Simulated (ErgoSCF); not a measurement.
**AlCl (aluminium monochloride) at 6 levels**

Aim: a comparison of 6 runs (HF/STO-3G, HF/3-21G, HF/def2-SVP, B3LYP/6-31G*, PBE0/def2-SVP, B3LYP/cc-pVTZ) of AlCl (aluminium monochloride). 

Program for the calculation: ErgoSCF 3.8.

## Step 1: Starting point

The species is AlCl (2 atoms), meant as a singlet with charge 0. SMILES: `[Al][Cl]`. The bond length is the measured one.

Bond lengths: Al1–Cl2 2.130 Å.

## Step 2: A single-point energy at HF/STO-3G (run 1)

The input, geom.xyz:

```xyz
2
AlCl
Al     0.000000     0.000000     0.000000
Cl     0.000000     0.000000     2.130113
```

The input, run.inp:

```
set_nthreads("env")
scf.max_number_of_iterations = 120
basis = "STO-3G"
scf.use_diagonalization = 1
charge = 0
tmpdir = "."
scf.output_mulliken_pop = 1
molecule "geom.xyz"
run "HF"
```

The basis set STO-3G is read from a file made from the Basis Set Exchange's data (not shown).

Started as:

```sh
$ ergo < run.inp
```

Standard output:

```text
[...]
INSC SCF_general constructor, number of basis functions: 18
[...]
INSC Energy   1 =       -655.45154113419
[...]
INDE E_LUMO =          0.31874591715
[...]
INSC Energy   9 =       -693.65660809720  ( diff     -0.000000000002274 )
[...]
RESC CONVERGED after   9 iterations.
RESC FINAL ENERGY:       -693.65660809720
[...]
INSC SCF: dipole_moment_x [atomic units] =       0.00000000
INSC SCF: dipole_moment_y [atomic units] =      -0.00000000
INSC SCF: dipole_moment_z [atomic units] =      -1.69123456
[...]
```

It took 0.74 s on 1 thread of Arm Neoverse V1, shared host; peak memory 0.26 GiB.

## Step 3: The energy at HF/3-21G (run 2)

The input, molecule.xyz:

```xyz
2

Al     0.000000     0.000000     0.000000
Cl     0.000000     0.000000     2.130113
```

The input, job.ego:

```
set_nthreads("env")
molecule "molecule.xyz"
tmpdir = "."
basis = "3-21G"
scf.use_diagonalization = 1
charge = 0
scf.max_number_of_iterations = 120
scf.output_mulliken_pop = 1
run "HF"
```

The basis set 3-21G is read from a file made from the Basis Set Exchange's data (not shown).

Started as:

```sh
$ ergo job.ego
```

Standard output:

```text
[...]
INSC SCF_general constructor, number of basis functions: 26
[...]
INSC Energy   1 =       -521.18230536288
[...]
INDE E_LUMO =          0.02799859919
[...]
INSC Energy  15 =       -697.95375587171  ( diff     -0.000000000027740 )
[...]
RESC CONVERGED after  15 iterations.
RESC FINAL ENERGY:       -697.95375587171
[...]
INSC SCF: dipole_moment_x [atomic units] =       0.00000000
INSC SCF: dipole_moment_y [atomic units] =      -0.00000000
INSC SCF: dipole_moment_z [atomic units] =      -1.01190453
[...]
```

Wall time 1 s (1 thread of Arm Neoverse V1, shared host); peak memory 0.26 GiB.

## Step 4: The energy at HF/def2-SVP (run 3)

The input, job.ego:

```
# HF on AlCl
set_nthreads(1)
molecule_inline Angstrom
Al       0.000000       0.000000       0.000000
Cl       0.000000       0.000000       2.130113
EOF
scf.use_diagonalization = 1
tmpdir = "."
scf.max_number_of_iterations = 120
basis = "def2-SVP"
scf.output_mulliken_pop = 1
run "HF"
```

The basis set def2-SVP is read from a file made from the Basis Set Exchange's data (not shown).

Started as:

```sh
$ ergo job.ego
```

Standard output:

```text
[...]
INSC SCF_general constructor, number of basis functions: 36
[...]
INSC Energy   1 =       -421.75720120527
[...]
INDE E_LUMO =          0.04316454472
[...]
INSC Energy  16 =       -701.25533415385  ( diff     -0.000000000009777 )
[...]
RESC CONVERGED after  16 iterations.
RESC FINAL ENERGY:       -701.25533415385
[...]
INSC SCF: dipole_moment_x [atomic units] =      -0.00000000
INSC SCF: dipole_moment_y [atomic units] =      -0.00000000
INSC SCF: dipole_moment_z [atomic units] =      -0.50854879
[...]
```

Wall time 2.6 s (1 thread of Arm Neoverse V1, shared host); peak memory 0.26 GiB.

Runs 4 to 5 aren't shown in full; the table further down has their settings and results.

## Step 5: A single-point energy at B3LYP/cc-pVTZ (run 6)

The input, input.ego:

```
# B3LYP-G on AlCl
set_nthreads(1)
scf.output_mulliken_pop = 1
XC.sparse_mode = 0
basis = "cc-pVTZ"
scf.max_number_of_iterations = 120
charge = 0
scf.use_diagonalization = 1
XC.radint = 1e-11
tmpdir = "."
XC.angint = 41
molecule_inline
Al     0.00000000     0.00000000     0.00000000
Cl     0.00000000     0.00000000     4.02533018
EOF
run "B3LYP-G"
```

The basis set cc-pVTZ is read from a file made from the Basis Set Exchange's data (not shown).

Started as:

```sh
$ ergo input.ego
```

Standard output:

```text
[...]
INDF Weighted mixed functional:
[...]
INSC Energy   1 =       -289.87895441101
[...]
INDE E_LUMO =         -0.06514528364
[...]
INSC Energy  17 =       -702.74939678061  ( diff      0.000000000000682 )
[...]
RESC CONVERGED after  17 iterations.
RESC FINAL ENERGY:       -702.74939678061
[...]
INSC SCF: dipole_moment_x [atomic units] =       0.00000000
INSC SCF: dipole_moment_y [atomic units] =      -0.00000000
INSC SCF: dipole_moment_z [atomic units] =      -0.58624071
[...]
```

Wall time 55 s (1 thread of Arm Neoverse V1, shared host); peak memory 0.26 GiB.

## Step 6: All runs side by side

| run | level | integration grid | radint | angular grid order | energy (Eh) | dipole moment (D) | wall time |
| --- | --- | --- | --- | --- | --- | --- | --- |
| 1 | HF/STO-3G | – | – | – | -693.656608 | 4.30 | 0.74 s |
| 2 | HF/3-21G | – | – | – | -697.953756 | 2.57 | 1 s |
| 3 | HF/def2-SVP | – | – | – | -701.255334 | 1.29 | 2.6 s |
| 4 | B3LYP/6-31G* (spherical functions) | Turbo | 1e-11 | 41 | -702.682058 | 1.57 | 5.1 s |
| 5 | PBE0/def2-SVP | Turbo | 1e-11 | 41 | -702.191714 | 1.16 | 3.9 s |
| 6 | B3LYP/cc-pVTZ | Turbo | 1e-11 | 41 | -702.749397 | 1.49 | 55 s |

## Step 7: Results

| quantity | value |
| --- | --- |
| run 6: total energy | -702.74940 Eh |
| run 6: dipole moment | 1.49 D |

The dipole moment runs from 1.16 D (PBE0/def2-SVP) to 4.30 D (HF/STO-3G). The two ends differ in method and basis. Totals of different functionals can't be ranked against each other. In run 1 the basis is minimal, so dipoles, gaps and forces are rough. All runs together took 68 s, the longest 55 s.
